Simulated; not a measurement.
Nudged elastic band run: C$_{2}$H$_{3}$ClF, charge +1

input.yaml

```yaml
crystal:
  periodic: [false, false, false]
  atoms:
    - { symbol: F, position_ang: [1.04497, 1.396567, 0.168836] }
    - { symbol: C, position_ang: [-0.081681, 0.659316, 0.045054] }
    - { symbol: C, position_ang: [0.205773, -0.783151, -0.046934] }
    - { symbol: Cl, position_ang: [-0.950852, -1.944712, -0.20546] }
    - { symbol: H, position_ang: [-0.68685, 0.967882, -0.85676] }
    - { symbol: H, position_ang: [-0.792644, 0.834667, 0.904389] }
    - { symbol: H, position_ang: [1.261275, -1.130569, -0.009114] }
total_charge: 1
basis:
  gaussian: { orbitals: def2-SVP }
hamiltonian:
  xc: blyp
neb:
  order_check: false
  images: 5
  f_tol: 0.05
  max_iterations: 60
  final_atoms:
    - { symbol: F, position_ang: [1.14633829, 0.95273061, -1.00714788] }
    - { symbol: C, position_ang: [0.05155753, 0.65645845, -0.4050082] }
    - { symbol: C, position_ang: [0.02893959, -0.40970634, 0.60422301] }
    - { symbol: Cl, position_ang: [-0.68871458, -1.33060704, -0.85489092] }
    - { symbol: H, position_ang: [-0.81307991, 1.31005288, -0.63455388] }
    - { symbol: H, position_ang: [-0.72788871, -0.33459654, 1.40518741] }
    - { symbol: H, position_ang: [1.0028388, -0.84433204, 0.89220144] }
  initial_path:
    images:
      - { positions_ang: [[1.04497, 1.396567, 0.168836], [-0.081681, 0.659316, 0.045054], [0.205773, -0.783151, -0.046934], [-0.950852, -1.944712, -0.20546], [-0.68685, 0.967882, -0.85676], [-0.792644, 0.834667, 0.904389], [1.261275, -1.130569, -0.009114]] }
      - { positions_ang: [[1.08754887, 1.40924405, 0.12185455], [-0.05783534, 0.70580078, 0.03782412], [0.18793457, -0.73644371, -0.01958106], [-0.98208684, -1.87064492, -0.12602169], [-0.65251897, 1.03097947, -0.85745493], [-0.82076408, 0.5486131, 0.8341521], [1.23771279, -1.08754878, 0.00923791]] }
      - { positions_ang: [[1.13012774, 1.42192111, 0.0748731], [-0.03398968, 0.75228556, 0.03059424], [0.17009615, -0.68973642, 0.00777189], [-1.01332169, -1.79657784, -0.04658337], [-0.61818794, 1.09407694, -0.85814986], [-0.84888415, 0.26255921, 0.76391519], [1.21415058, -1.04452856, 0.02758982]] }
      - { positions_ang: [[1.17270661, 1.43459816, 0.02789165], [-0.01014403, 0.79877034, 0.02336435], [0.15225772, -0.64302913, 0.03512483], [-1.04455653, -1.72251075, 0.03285494], [-0.58385691, 1.15717442, -0.8588448], [-0.87700423, -0.02349469, 0.69367829], [1.19058837, -1.00150834, 0.04594173]] }
      - { positions_ang: [[1.16391717, 1.27397564, -0.31712153], [0.01042316, 0.75133304, -0.1194265], [0.11115168, -0.56525486, 0.22482423], [-0.92594255, -1.59187618, -0.26306034], [-0.66026458, 1.20813391, -0.78408116], [-0.82729906, -0.12719531, 0.930848], [1.12800518, -0.94911624, 0.3280283]] }
      - { positions_ang: [[1.15512773, 1.11335313, -0.6621347], [0.03099034, 0.70389575, -0.26221735], [0.07004563, -0.4874806, 0.41452362], [-0.80732856, -1.46124161, -0.55897563], [-0.73667224, 1.2590934, -0.70931752], [-0.77759389, -0.23089592, 1.16801771], [1.06542199, -0.89672414, 0.61011487]] }
      - { positions_ang: [[1.14633829, 0.95273061, -1.00714788], [0.05155753, 0.65645845, -0.4050082], [0.02893959, -0.40970634, 0.60422301], [-0.68871458, -1.33060704, -0.85489092], [-0.81307991, 1.31005288, -0.63455388], [-0.72788871, -0.33459654, 1.40518741], [1.0028388, -0.84433204, 0.89220144]] }
```

Run as:

```bash
$ dft run input.yaml --threads 1 --pin off --max-ram 2048MiB --backend cpu --events-out ev --progress --plain --runs-dir out
```

Output, in part (warnings, iteration lines, the closing report on the highest movable image, with atoms numbered from 0):

```
NEB end point (image 0): max|allowed force component| = 1.503e-2 eV/Å (the criterion of neb.relax_end_points is 1.000e-2)
NEB end point (image 6): max|allowed force component| = 9.079e-3 eV/Å (the criterion of neb.relax_end_points is 1.000e-2)
NEB iter   1: max|band force component| = 7.231e0 eV/Å  barrier→ = 2.9506 eV  barrier← = 3.1982 eV  Δτ_max = 0.1945 Å  (201 SCF iters)
NEB iter   2: max|band force component| = 3.339e0 eV/Å  barrier→ = 1.6591 eV  barrier← = 1.9068 eV  Δτ_max = 0.1980 Å  (176 SCF iters)
NEB iter   3: max|band force component| = 2.138e0 eV/Å  barrier→ = 0.8515 eV  barrier← = 1.0991 eV  Δτ_max = 0.1978 Å  (179 SCF iters)
NEB iter   4: max|band force component| = 2.373e0 eV/Å  barrier→ = 0.5208 eV  barrier← = 0.7685 eV  Δτ_max = 0.1018 Å  (164 SCF iters)
NEB iter   5: max|band force component| = 1.719e0 eV/Å  barrier→ = 0.3498 eV  barrier← = 0.5975 eV  Δτ_max = 0.0990 Å  (160 SCF iters)
NEB iter   6: max|band force component| = 6.523e-1 eV/Å  barrier→ = 0.3685 eV  barrier← = 0.6161 eV  Δτ_max = 0.1121 Å  (161 SCF iters)
NEB iter   7: max|band force component| = 9.261e-1 eV/Å  barrier→ = 0.4048 eV  barrier← = 0.6525 eV  Δτ_max = 0.0566 Å  (164 SCF iters)
NEB iter   8: max|band force component| = 5.458e-1 eV/Å  barrier→ = 0.3925 eV  barrier← = 0.6402 eV  Δτ_max = 0.0569 Å  (160 SCF iters)
NEB iter   9: max|band force component| = 3.233e-1 eV/Å  barrier→ = 0.3697 eV  barrier← = 0.6174 eV  CI = image 2  Δτ_max = 0.0564 Å  (158 SCF iters)
NEB iter  10: max|band force component| = 2.211e-1 eV/Å  barrier→ = 0.3865 eV  barrier← = 0.6342 eV  CI = image 2  Δτ_max = 0.0199 Å  (159 SCF iters)
NEB iter  11: max|band force component| = 8.064e-2 eV/Å  barrier→ = 0.3857 eV  barrier← = 0.6334 eV  CI = image 2  Δτ_max = 0.0053 Å  (162 SCF iters)
NEB iter  12: max|band force component| = 2.998e-2 eV/Å  barrier→ = 0.3855 eV  barrier← = 0.6331 eV  CI = image 2  Δτ_max = 0.0000 Å  (312 SCF iters)
Total energy: -17343.07271870 eV, -637.3461668552 hartree
Atom 0 at     1.052007     1.488510    -0.073657 Å, force     0.000765     0.003386    -0.000562 eV/Å
Atom 1 at     0.025758     0.701273    -0.255692 Å, force     0.009501    -0.029967     0.016237 eV/Å
Atom 2 at     0.137696    -0.687779     0.027258 Å, force    -0.006544     0.023290    -0.024286 eV/Å
Atom 3 at    -1.044921    -1.830959    -0.383976 Å, force     0.008394     0.000285     0.005702 eV/Å
Atom 4 at    -0.867431     1.153946    -0.731870 Å, force    -0.004581    -0.001132     0.001404 eV/Å
Atom 5 at    -0.383166     0.226969     0.933831 Å, force    -0.003755     0.011194    -0.000819 eV/Å
Atom 6 at     1.080049    -1.051959     0.484116 Å, force    -0.003779    -0.007055     0.002324 eV/Å
Dipole moment:    -0.040442     0.194789     0.208508 e Å
```

The forces met the threshold. A vibrational analysis at the climbing image gives one clearly imaginary mode, 709i cm⁻¹: a first-order saddle point. The orbitals stay closed-shell, which can raise the energy where a bond breaks towards radicals; this wasn't checked here. Limits of this set-up: the dipole of an ion depends on the origin.

Final band (atoms are numbered from 1 in the order of the input):

| image | path coordinate (Å) | energy (kJ/mol) | C2–H6 (Å) | C3–H6 (Å) |
| --- | --- | --- | --- | --- |
| 0 | 0.00 | 0.0 | 1.13 | 2.13 |
| 1 | 0.59 | 5.8 | 1.15 | 1.92 |
| 2 | 1.18 | 37.2 | 1.34 | 1.39 |
| 3 | 1.70 | 12.2 | 1.81 | 1.16 |
| 4 | 2.23 | 5.6 | 2.07 | 1.12 |
| 5 | 2.75 | -10.5 | 2.17 | 1.11 |
| 6 | 3.27 | -23.9 | 2.21 | 1.10 |

Time of the run: 120 s on 1 thread of Arm Neoverse V2, on a shared host, peak memory 0.25 GiB.
